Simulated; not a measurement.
`Fc1ccccc1F`, relaxed with RKS PBE-D4/def2-SVP from a rough embedded geometry. The force threshold is 0.03 eV/Å; the program also tests the step.

Total charge 0; spin multiplicity 1.

Start:

```xyz
12

F    -2.202   -1.320    0.931
C    -1.104   -0.640    0.437
C    -0.664    0.514    1.064
C     0.484    1.186    0.715
C     1.183    0.685   -0.469
C     0.727   -0.444   -1.122
C    -0.410   -1.118   -0.635
F    -0.816   -2.209   -1.256
H    -1.263    0.894    1.970
H     0.789    2.077    1.157
H     2.030    1.214   -0.829
H     1.245   -0.840   -1.963
```

```
step  energy (eV)  largest force (eV/Å)  largest move (Å)
   1  -11698.6613                 3.403             0.000
   2  -11698.9754                 1.229             0.091
   3  -11699.0358                 0.268             0.057
   4  -11699.0433                 0.084             0.017
   5  -11699.0443                 0.036             0.006
   6  -11699.0445                 0.017             0.005
```

End:

```xyz
12

F    -2.197   -1.300    0.893
C    -1.110   -0.640    0.466
C    -0.678    0.519    1.119
C     0.463    1.193    0.656
C     1.166    0.707   -0.458
C     0.731   -0.457   -1.113
C    -0.405   -1.127   -0.651
F    -0.839   -2.240   -1.262
H    -1.251    0.872    1.988
H     0.803    2.104    1.171
H     2.059    1.234   -0.823
H     1.258   -0.864   -1.988
```

It took 14 s on 2 threads of an AMD EPYC 7R13 on a shared host, with 0.23 GiB of host memory at the peak.
